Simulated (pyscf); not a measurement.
Structures and frequencies: ωB97X-D3(BJ)/def2-SVP in PySCF.

**Question.** For the elementary gas-phase step `[NH]=[Nb]([Cl])([Cl])[Cl]` + `[OH2]` → `[NH]=[Nb]([OH])([Cl])[Cl]` + `[ClH]` (singlet surface; Cl–Nb, H–O broken, Nb–O, Cl–H formed), what barrier and reaction energy does ωB97M-D3(BJ)/def2-TZVP give, measured from the separated reactants?

**Answer.** ΔE‡ = 7.7 kcal/mol, ΔE = +3.0 kcal/mol. Zero-point energy shifts the barrier by -1.1 kcal/mol. It is a four-centre exchange, with an imaginary mode of 814i cm⁻¹. On the reactant side the descent ends in an adduct with a Nb–O contact (not fully relaxed), 1.5 kcal/mol under the separated species and 8.7 kcal/mol under the saddle at ωB97X-D3(BJ)/def2-TZVP. On the product side the descent ends in a complex, 5.9 kcal/mol under the separated species and 7.2 kcal/mol under the saddle at ωB97X-D3(BJ)/def2-TZVP. What is counted as formed (Nb–O) is already present as a longer contact in the reactant adduct; forming that adduct is a step of its own. HN=Nb(OH)(Cl)–Cl lies 14.5 kcal/mol over its isomer H₂N–Nb(=O)(Cl)–Cl (electronic energy, ωB97M-D3(BJ)/def2-TZVP). This is the saddle that the search found; another between the same sides may lie lower. Elements past Kr carry the def2 core potentials, without spin-orbit coupling.
